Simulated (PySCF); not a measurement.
# Highest orbital energy against ionisation energy along the noble gases

Calculated with PySCF 2.14, no spin-orbit coupling. Each cell gives −ε(HOMO) / ΔSCF in eV; NIST values include spin-orbit coupling, (s) semi-empirical, (t) theoretical.

```csv
species,UHF,LDA,PBE,PBE0,r2SCAN,NIST (lowest levels)
"He (aug-cc-pV5Z, non-relativistic)",24.979 / 23.448,15.522 / 24.303,15.763 / 24.467,18.220 / 24.448,16.537 / 24.621,24.587
"Ne (aug-cc-pV5Z, non-relativistic)",23.142 / 19.657,13.553 / 22.185,13.348 / 21.654,15.997 / 21.444,13.981 / 21.479,21.565
"Ar (aug-cc-pV(5+d)Z, non-relativistic)",16.083 / 14.548,10.405 / 15.989,10.288 / 15.701,11.981 / 15.712,10.730 / 15.759,15.760
"Kr (aug-cc-pV5Z-PP with ECP10MDF, ECP)",14.238 / 13.035,9.364 / 14.282,9.229 / 13.989,10.720 / 14.039,9.639 / 14.121,14.000
"Xe (aug-cc-pV5Z-PP with ECP28MDF, ECP)",12.415 / 11.445,8.372 / 12.606,8.227 / 12.320,9.513 / 12.382,8.581 / 12.415,12.130
"Rn (aug-cc-pV5Z-PP with ECP60MDF, ECP)",11.631 / 10.744,7.913 / 11.914,7.742 / 11.608,8.944 / 11.661,8.074 / 11.660,10.748
```

Task: How far is −ε(HOMO) from ΔSCF on average for each method, and why?

Result: UHF 1.60 eV; LDA -6.03 eV; PBE -5.86 eV; PBE0 -4.05 eV; r2SCAN -5.42 eV. Hartree-Fock orbital energies lack relaxation and so exceed the ΔSCF value; semilocal functionals have convex E(N) from self-interaction, so their HOMO lies far too high; exact exchange moves hybrids part of the way back.
